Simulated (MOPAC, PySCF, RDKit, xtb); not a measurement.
Complex: H2O (SMILES O) (first 3 atoms) with CH4O (SMILES CO); geometry from B3LYP-D3(BJ)/def2-TZVP, rigid monomers moved along the line of their centres of mass till H3···O5 is 1.71 Å.
(charge 0, multiplicity 1):
```csv
atom,x (Å),y (Å),z (Å)
O,-0.1137,0.0485,-0.3098
H,0.6602,-0.1621,-0.8404
H,0.0978,-0.2565,0.5888
C,0.2014,0.7545,2.8605
O,0.3343,-0.5348,2.2576
H,-0.7862,1.1857,2.6772
H,0.9499,1.3931,2.3966
H,0.3892,0.7108,3.9367
H,-0.3317,-1.1243,2.6262
```

Counterpoise-corrected where a basis set is named; no monomer relaxation. Rows marked so take none.

Rows in 3-21G carry no dispersion term and start afresh at each structure. The state that PM6 reach isn't checked.

Programs: MOPAC for PM6 (differences of heats of formation); PySCF for 3-21G rows; RDKit for the force fields; xtb for the GFN methods. Each number belongs to the level named beside it.

Problem. One of these levels gives -3.49 kcal/mol for the interaction energy. Which one is it?
(A) GFN1-xTB
(B) MMFF94
(C) PM6
(D) HF/3-21G (no counterpoise)

Solution. A, GFN1-xTB. The others give -5.18 (MMFF94), -3.80 (PM6), -9.93 (HF/3-21G (no counterpoise))
